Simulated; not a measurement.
An input meant for [BH4]- (BH₄⁻) (charge -1, singlet; atoms displaced at random, 0.15 Å in each coordinate).

```yaml
crystal:
  periodic: [false, false, false]
  atoms:
    - {symbol: B, position_ang: [-0.142976, 0.189730, -0.188809]}
    - {symbol: H, position_ang: [0.032957, -0.030196, 1.319840]}
    - {symbol: h, position_ang: [1.037449, -0.102730, -0.356582]}
    - {symbol: H, position_ang: [-0.323432, 1.141590, -0.356206]}
    - {symbol: H, position_ang: [-0.644085, -1.207674, -0.363351]}
basis:
  gaussian: {orbitals: def2-mTZVP}
total_charge: -1
hamiltonian: {xc: {name: PBE0-DH}}
```

```sh
$ dft run in.yaml --threads 4 --pin off --events-out ev --progress --plain --max-ram 3916MiB
```

It prints (some lines left out):

```
Error: YAML parse error: error: line 6 column 16: `h` is not an element symbol (H … Og, case-exact)
 --> <input>:6:16
4 |     - {symbol: B, position_ang: [-0.142976, 0.189730, -0.188809]}
5 |     - {symbol: H, position_ang: [0.032957, -0.030196, 1.319840]}
6 |     - {symbol: h, position_ang: [1.037449, -0.102730, -0.356582]}
7 |     - {symbol: H, position_ang: [-0.323432, 1.141590, -0.356206]}
8 |     - {symbol: H, position_ang: [-0.644085, -1.207674, -0.363351]}
```

Q: What is wrong with this run?

A: An element symbol is wrong. The program refused the input.

Time and hardware: the calculation behind this (5 atoms in its input) lasted 0.05 s of wall time on 4 threads of Arm Neoverse V2. The host was shared, and the program was a development build.
